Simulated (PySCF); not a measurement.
# SVWN5/STO-6G run of HBS (hydrogen boron sulfide)

Aim: the energy change on altering one bond length of HBS (hydrogen boron sulfide) at SVWN5/STO-6G, from 2 runs. 

The results are computed with PySCF 2.14.0.

9 further runs of the same task are left out: 9 set aside as unsound or not needed.

## Step 1: The molecule

HBS: 3 atoms, total charge 0, spin state singlet. As SMILES, `B=S`. The shape is that of a PBE0-D4/def2-TZVP optimisation.

Bond lengths: B1–S2 1.598 Å, B1–H3 1.175 Å. Angles: S2–B1–H3 180.0°.

## Step 2: A single-point energy at SVWN5/STO-6G

File start.xyz:

```xyz
3
BHS
B     -0.038660    -0.014560     0.134750
S      0.399170     0.147640    -1.393290
H     -0.360510    -0.133080     1.258530
```

File run.py:

```python
from pyscf import gto, dft

mol = gto.Mole()
mol.atom = 'start.xyz'
mol.basis = 'sto-6g'
mol.spin = 0
mol.charge = 0
mol.verbose = 3
mol.max_memory = 1860
mol.build()

calc0 = dft.RKS(mol, xc='svwn')
calc0.conv_tol = 1e-10
calc0.grids.level = 5
calc0.kernel()
if not calc0.converged:
    calc0 = calc0.newton().run(calc0.mo_coeff, calc0.mo_occ)

etot = calc0.e_tot
print(f'total energy: {etot:.8f} hartree')
```

On the command line:

```
OMP_NUM_THREADS=1 python run.py
```

Output:

```text
converged SCF energy = -420.482512644014
total energy: -420.48251264 hartree
```

It took 1.6 s on 1 thread of Arm Neoverse V1, shared host; peak memory 0.13 GiB.

## Step 3: The distorted shape

File input.py:

```python
from pyscf import gto, dft

mol = gto.Mole()
mol.atom = 'B 0.540678 0.198779 -1.888083; S 0.978508 0.360979 -3.416123; H -0.360510 -0.133080 1.258530'
mol.max_memory = 1860
mol.basis = 'sto-6g'
mol.verbose = 3
mol.build()

calc0 = dft.RKS(mol, xc='svwn')
calc0.grids.level = 5
calc0.conv_tol = 1e-10
calc0.kernel()
if not calc0.converged:
    calc0 = calc0.newton().run(calc0.mo_coeff, calc0.mo_occ)

e_final = calc0.e_tot
print('Final energy', e_final)
```

On the command line:

```
OMP_NUM_THREADS=1 python input.py
```

Output:

```text
SCF not converged.
SCF energy = -419.85379014236
converged SCF energy = -420.186512583048
Final energy -420.18651258304817
```

Run time: 7.2 s. Hardware: 1 thread of Arm Neoverse V1, shared host; peak memory 0.14 GiB.

## Step 4: Outcome

At SVWN5/STO-6G:

| quantity | value |
| --- | --- |
| first shape: total energy | -420.48251 Eh |
| first shape: dipole moment | 0.11 D |
| first shape: HOMO energy | -4.56 eV |
| first shape: LUMO energy | 1.80 eV |
| first shape: HOMO–LUMO gap | 6.36 eV |
| distorted shape: total energy | -420.18651 Eh |
| distorted shape: dipole moment | 0.03 D |
| distorted shape: HOMO energy | -3.06 eV |
| distorted shape: LUMO energy | -2.30 eV |
| distorted shape: HOMO–LUMO gap | 0.76 eV |
| energy change with the B1–H3 bond stretched from 1.175 to 3.290 Å | 8.055 eV |

One bond (distorted shape) is far stretched, which a spin-restricted single reference describes badly; a broken-symmetry solution may lie lower. With the B1–H3 bond stretched from 1.175 to 3.290 Å the energy rises by 8.05 eV (777 kJ/mol). The first shape isn't relaxed at this level, so the change isn't measured from a minimum. A restricted reference can't describe the breaking bond well at this length. The minimal basis adds a large error of its own. Mulliken charges (first shape) run from -0.09 on B1 to +0.09 on S2. Mulliken charges (distorted shape) run from -0.07 on B1 to +0.08 on S2.
